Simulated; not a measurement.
**C₄H₁₀O₂: geometry at several levels**

The task, for C₄H₁₀O₂: geometry at several levels.

Computed with an electronic-structure code (the levels named in each step, unless a step's input says otherwise).

### 1 The system as given

Bond lengths (14 of 15 bonds, heavy atoms first): C1–C2 1.523 Å, C2–O3 1.410 Å, C2–C4 1.544 Å, C4–C5 1.524 Å, C4–O6 1.418 Å, C1–H7 1.085 Å, C1–H8 1.087 Å, C1–H9 1.086 Å, C2–H10 1.107 Å, O3–H11 0.968 Å, C4–H12 1.096 Å, C5–H13 1.088 Å, C5–H14 1.085 Å, C5–H15 1.090 Å. Angles (14 of 26 angles, heavy atoms first): C1–C2–O3 108.6°, C1–C2–C4 113.0°, O3–C2–C4 109.1°, C2–C4–C5 113.0°, C2–C4–O6 108.7°, C5–C4–O6 111.5°, C1–C2–H10 109.2°, O3–C2–H10 108.8°, C4–C2–H10 108.1°, C2–C1–H7 110.8°, C2–C1–H8 110.0°, C2–C1–H9 108.7°, C2–O3–H11 107.2°, C2–C4–H12 108.7°.

Structure file:

```xyz
16

C     1.3839   -1.3330   -0.5200
C     0.7324   -0.1620    0.2039
O     1.4768    1.0041   -0.0681
C    -0.7355    0.0653   -0.2158
C    -1.6473   -1.0983    0.1560
O    -1.1879    1.2827    0.3528
H     0.9522   -2.2748   -0.1965
H     1.2586   -1.2227   -1.5937
H     2.4468   -1.3335   -0.2961
H     0.7526   -0.3515    1.2948
H     0.8694    1.7548    0.0042
H    -0.7678    0.2407   -1.2968
H    -2.6819   -0.8233   -0.0369
H    -1.4063   -1.9759   -0.4351
H    -1.5408   -1.3440    1.2121
H    -1.2917    1.1543    1.3036
```

### 2 A rough first relaxation, PBE-D4/def2-SVP

This run stands in another session on the same molecule. It ended at:

```xyz
16

C     1.4158   -1.3223   -0.5442
C     0.7420   -0.1653    0.1805
O     1.4625    1.0189   -0.0980
C    -0.7349    0.0514   -0.2129
C    -1.6743   -1.0814    0.1793
O    -1.1630    1.3087    0.3373
H     0.9735   -2.2990   -0.2673
H     1.3390   -1.1894   -1.6429
H     2.4913   -1.3449   -0.2812
H     0.7490   -0.3838    1.2868
H     0.8168    1.7350    0.0923
H    -0.7645    0.2093   -1.3137
H    -2.7190   -0.8171   -0.0758
H    -1.4208   -2.0251   -0.3425
H    -1.6229   -1.2795    1.2724
H    -1.2771    1.1677    1.2983
```

### 3 Relaxation, HF/STO-3G

input.yaml reads:

```yaml
crystal:
  periodic: [false, false, false]
  atoms:
    - { symbol: C, position_ang: [1.41580148, -1.32233042, -0.5441702] }
    - { symbol: C, position_ang: [0.741979, -0.16534134, 0.18047957] }
    - { symbol: O, position_ang: [1.46251825, 1.01891562, -0.09800331] }
    - { symbol: C, position_ang: [-0.73492016, 0.0513886, -0.21291286] }
    - { symbol: C, position_ang: [-1.67426949, -1.08144298, 0.17932516] }
    - { symbol: O, position_ang: [-1.16300035, 1.30867075, 0.33732633] }
    - { symbol: H, position_ang: [0.97345154, -2.29904232, -0.26726539] }
    - { symbol: H, position_ang: [1.33902451, -1.18937357, -1.64291437] }
    - { symbol: H, position_ang: [2.49131712, -1.34491681, -0.28121272] }
    - { symbol: H, position_ang: [0.74897084, -0.38384251, 1.28680349] }
    - { symbol: H, position_ang: [0.81679724, 1.73498809, 0.09229706] }
    - { symbol: H, position_ang: [-0.76454733, 0.20933767, -1.31370726] }
    - { symbol: H, position_ang: [-2.71895834, -0.81713199, -0.07580351] }
    - { symbol: H, position_ang: [-1.42084991, -2.02508519, -0.34247568] }
    - { symbol: H, position_ang: [-1.62290604, -1.27953153, 1.27238726] }
    - { symbol: H, position_ang: [-1.27705837, 1.16770791, 1.29831642] }
basis:
  gaussian: { orbitals: STO-3G }
hamiltonian:
  xc: hf
relax:
  f_tol: 0.004
  max_steps: 150
```

Run with:

```console
dft run input.yaml --threads 4 --pin off --max-ram 10240MiB --backend cpu --events-out ev --progress --plain --runs-dir out
```

Standard output, cut to the lines that bear on the results:

```text
Warning: RAYON_NUM_THREADS=4 ignored (pool sized by the plan → 4); use --threads N
[...]
Functional definition: HF
[...]
624 factors; integrals over basis functions are off by at most 1.4e-5 eV
[...]
mean field -8248.37724290 eV, -303.1222727256 hartree, gradient 6.7e-5 eV, S^2 0.000000; 0 other end points of the search recorded, 0 dependent functions left out
[...]
reference -8248.37724290 eV, -303.1222727256 hartree; 25, 25 occupied and 15, 15 virtual orbitals, 624 factors
relax step   1: F+E_penalty+E_count = -8248.37724290 eV  Δ(F+E_penalty+E_count) = +0.000e0 eV  max|allowed force component| = 2.025e0 eV/Å  Δτ_max = 0.0000 Å  (22 SCF iters, accepted)
[...]
relax step   3: F+E_penalty+E_count = -8248.53141769 eV  Δ(F+E_penalty+E_count) = -3.636e-3 eV  max|allowed force component| = 5.644e-2 eV/Å  Δτ_max = 0.0167 Å  (24 SCF iters, accepted)
[...]
relax step   5: F+E_penalty+E_count = -8248.53216598 eV  Δ(F+E_penalty+E_count) = -2.060e-4 eV  max|allowed force component| = 1.570e-2 eV/Å  Δτ_max = 0.0087 Å  (24 SCF iters, accepted)
[...]
relax step   7: F+E_penalty+E_count = -8247.65916456 eV  Δ(F+E_penalty+E_count) = +8.733e-1 eV  max|allowed force component| = 6.389e0 eV/Å  Δτ_max = 0.1019 Å  (31 SCF iters, rejected (line search))
[...]
relax step   9: F+E_penalty+E_count = -8248.53252605 eV  Δ(F+E_penalty+E_count) = -4.594e-5 eV  max|allowed force component| = 4.060e-3 eV/Å  Δτ_max = 0.0063 Å  (24 SCF iters, accepted)
[...]
Total energy: -8248.53253220 eV, -303.1279795022 hartree
Atom 0 at     1.433769    -1.322380    -0.572790 Å, force     0.000486    -0.000362    -0.000821 eV/Å
Atom 1 at     0.747718    -0.173411     0.197973 Å, force     0.001054    -0.000666     0.001734 eV/Å
Atom 2 at     1.489448     1.032217    -0.036571 Å, force    -0.000112    -0.001250    -0.000546 eV/Å
Atom 3 at    -0.744365     0.051595    -0.229010 Å, force    -0.001080    -0.000240    -0.001507 eV/Å
Atom 4 at    -1.691363    -1.088046     0.212068 Å, force    -0.000131    -0.000654     0.000294 eV/Å
Atom 5 at    -1.160483     1.333387     0.277975 Å, force    -0.000101     0.000395     0.001562 eV/Å
Atom 6 at     0.967794    -2.275500    -0.344995 Å, force     0.000076     0.000710     0.000225 eV/Å
Atom 7 at     1.376163    -1.149653    -1.642957 Å, force     0.000024    -0.000006     0.000451 eV/Å
Atom 8 at     2.480575    -1.374392    -0.289826 Å, force    -0.000203    -0.000117    -0.000013 eV/Å
Atom 9 at     0.757097    -0.416937     1.271216 Å, force     0.000283     0.000078    -0.000588 eV/Å
Atom 10 at     0.818295     1.739187     0.143407 Å, force    -0.000710     0.001127     0.000381 eV/Å
Atom 11 at    -0.778938     0.144542    -1.319453 Å, force    -0.000060    -0.000048     0.000243 eV/Å
Atom 12 at    -2.715801    -0.839184    -0.048160 Å, force     0.000391    -0.000051    -0.000110 eV/Å
Atom 13 at    -1.427312    -2.016309    -0.282866 Å, force    -0.000131     0.000641     0.000338 eV/Å
Atom 14 at    -1.634860    -1.242092     1.286132 Å, force    -0.000021     0.000158    -0.000553 eV/Å
Atom 15 at    -1.304385     1.179945     1.246327 Å, force     0.000235     0.000284    -0.001089 eV/Å
Dipole moment:    -0.303863    -0.293888     0.228823 e Å
```

It took 5.7 s on 4 threads of Intel Xeon Platinum 8488C (Sapphire Rapids), shared host; peak memory 0.11 GiB.

Step by step:

```
step  energy from step 1 (eV)  largest force component (eV/Å)
   1                   0.0000                          2.0247
   2                  -0.1505                          0.2102
   3                  -0.1542                          0.0564
   4                  -0.1547                          0.0263
   5                  -0.1549                          0.0157
   6                  -0.1552                          0.0216
   7                   0.7181                          6.3888
   8                  -0.1552                          0.0069
   9                  -0.1553                          0.0041
  10                  -0.1553                          0.0053
  11                  -0.1553                          0.0017
```

Step 1 is the start. Step 7 was tried and not accepted.

Before: Bond lengths (14 of 15 bonds, heavy atoms first): C1–C2 1.522 Å, C2–O3 1.414 Å, C2–C4 1.544 Å, C4–C5 1.523 Å, C4–O6 1.438 Å, C1–H7 1.107 Å, C1–H8 1.109 Å, C1–H9 1.107 Å, C2–H10 1.128 Å, O3–H11 0.983 Å, C4–H12 1.112 Å, C5–H13 1.107 Å, C5–H14 1.108 Å, C5–H15 1.112 Å. Angles (14 of 26 angles, heavy atoms first): C1–C2–O3 108.5°, C1–C2–C4 114.1°, O3–C2–C4 108.6°, C2–C4–C5 114.8°, C2–C4–O6 108.1°, C5–C4–O6 111.6°, C1–C2–H10 108.5°, O3–C2–H10 110.6°, C4–C2–H10 106.4°, C2–C1–H7 112.0°, C2–C1–H8 110.5°, C2–C1–H9 109.4°, C2–O3–H11 103.7°, C2–C4–H12 107.3°.

After: Bond lengths (14 of 15 bonds, heavy atoms first): C1–C2 1.544 Å, C2–O3 1.435 Å, C2–C4 1.568 Å, C4–C5 1.546 Å, C4–O6 1.440 Å, C1–H7 1.085 Å, C1–H8 1.086 Å, C1–H9 1.086 Å, C2–H10 1.101 Å, O3–H11 0.991 Å, C4–H12 1.095 Å, C5–H13 1.086 Å, C5–H14 1.085 Å, C5–H15 1.087 Å. Angles (14 of 26 angles, heavy atoms first): C1–C2–O3 108.3°, C1–C2–C4 113.2°, O3–C2–C4 109.1°, C2–C4–C5 113.5°, C2–C4–O6 107.9°, C5–C4–O6 112.3°, C1–C2–H10 108.6°, O3–C2–H10 109.9°, C4–C2–H10 107.8°, C2–C1–H7 111.0°, C2–C1–H8 110.5°, C2–C1–H9 109.5°, C2–O3–H11 102.7°, C2–C4–H12 108.3°.

### 4 Relaxation, HF/6-31G*

Edit input.yaml of step 3 so:

```diff
@@ -20,3 +20,3 @@
 basis:
-  gaussian: { orbitals: STO-3G }
+  gaussian: { orbitals: "6-31G*" }
 hamiltonian:
```

Run with:

```console
dft run input.yaml --threads 4 --pin off --max-ram 10240MiB --backend cpu --events-out ev --progress --plain --runs-dir out
```

Standard output, cut to the lines that bear on the results:

```text
Warning: RAYON_NUM_THREADS=4 ignored (pool sized by the plan → 4); use --threads N
[...]
Functional definition: HF
[...]
1279 factors; integrals over basis functions are off by at most 4.2e-4 eV
[...]
mean field -8353.80163590 eV, -306.9965477093 hartree, gradient 1.5e-5 eV, S^2 0.000000; 0 other end points of the search recorded, 0 dependent functions left out
[...]
reference -8353.80163590 eV, -306.9965477093 hartree; 25, 25 occupied and 85, 85 virtual orbitals, 1279 factors
relax step   1: F+E_penalty+E_count = -8353.80163590 eV  Δ(F+E_penalty+E_count) = +0.000e0 eV  max|allowed force component| = 1.658e0 eV/Å  Δτ_max = 0.0000 Å  (32 SCF iters, accepted)
[...]
relax step   7: F+E_penalty+E_count = -8353.99283050 eV  Δ(F+E_penalty+E_count) = -4.789e-5 eV  max|allowed force component| = 6.566e-3 eV/Å  Δτ_max = 0.0057 Å  (24 SCF iters, accepted)
[...]
Atom 6 at     0.969301    -2.274079    -0.210358 Å, force    -0.000259    -0.000341     0.000426 eV/Å
Atom 7 at     1.290654    -1.233789    -1.599804 Å, force    -0.000297     0.000193     0.000063 eV/Å
Atom 8 at     2.450573    -1.333166    -0.287965 Å, force     0.000162    -0.000126    -0.000236 eV/Å
Atom 9 at     0.772756    -0.313938     1.258857 Å, force    -0.000419    -0.000135    -0.000275 eV/Å
Atom 10 at     0.946338     1.753020     0.083070 Å, force     0.000026     0.000414    -0.000086 eV/Å
Atom 11 at    -0.777552     0.240243    -1.274015 Å, force     0.000146     0.000145     0.000173 eV/Å
Atom 12 at    -2.684425    -0.822759    -0.063941 Å, force     0.000328     0.000394    -0.000124 eV/Å
Atom 13 at    -1.416316    -1.991383    -0.393473 Å, force    -0.000195    -0.000168    -0.000136 eV/Å
Atom 14 at    -1.592974    -1.325477     1.221110 Å, force    -0.000042    -0.000078    -0.000076 eV/Å
Atom 15 at    -1.358860     1.128865     1.300368 Å, force     0.000419    -0.000267     0.000000 eV/Å
Dipole moment:    -0.326151    -0.330718     0.299820 e Å
```

Run time: 12 s. Hardware: 4 threads of Intel Xeon Platinum 8488C (Sapphire Rapids), shared host; peak memory 0.26 GiB.

The steps of the relaxation:

| step | energy from step 1 (eV) | largest force component (eV/Å) |
| --- | --- | --- |
| 1 | 0.0000 | 1.6581 |
| 2 | -0.1697 | 0.5759 |
| 3 | -0.1877 | 0.1633 |
| 4 | -0.1901 | 0.0661 |
| 5 | -0.1909 | 0.0335 |
| 6 | -0.1911 | 0.0202 |
| 7 | -0.1912 | 0.0066 |
| 8 | -0.1912 | 0.0010 |

Step 1 is the start.

Before: Bond lengths (14 of 15 bonds, heavy atoms first): C1–C2 1.522 Å, C2–O3 1.414 Å, C2–C4 1.544 Å, C4–C5 1.523 Å, C4–O6 1.438 Å, C1–H7 1.107 Å, C1–H8 1.109 Å, C1–H9 1.107 Å, C2–H10 1.128 Å, O3–H11 0.983 Å, C4–H12 1.112 Å, C5–H13 1.107 Å, C5–H14 1.108 Å, C5–H15 1.112 Å. Angles (14 of 26 angles, heavy atoms first): C1–C2–O3 108.5°, C1–C2–C4 114.1°, O3–C2–C4 108.6°, C2–C4–C5 114.8°, C2–C4–O6 108.1°, C5–C4–O6 111.6°, C1–C2–H10 108.5°, O3–C2–H10 110.6°, C4–C2–H10 106.4°, C2–C1–H7 112.0°, C2–C1–H8 110.5°, C2–C1–H9 109.4°, C2–O3–H11 103.7°, C2–C4–H12 107.3°.

After: Bond lengths (14 of 15 bonds, heavy atoms first): C1–C2 1.520 Å, C2–O3 1.401 Å, C2–C4 1.530 Å, C4–C5 1.522 Å, C4–O6 1.416 Å, C1–H7 1.084 Å, C1–H8 1.085 Å, C1–H9 1.083 Å, C2–H10 1.093 Å, O3–H11 0.949 Å, C4–H12 1.083 Å, C5–H13 1.084 Å, C5–H14 1.084 Å, C5–H15 1.088 Å. Angles (14 of 26 angles, heavy atoms first): C1–C2–O3 107.1°, C1–C2–C4 114.1°, O3–C2–C4 109.2°, C2–C4–C5 114.5°, C2–C4–O6 108.6°, C5–C4–O6 110.8°, C1–C2–H10 109.0°, O3–C2–H10 109.6°, C4–C2–H10 107.8°, C2–C1–H7 111.8°, C2–C1–H8 110.5°, C2–C1–H9 109.3°, C2–O3–H11 107.9°, C2–C4–H12 108.0°.

[end of part 1 of 2]
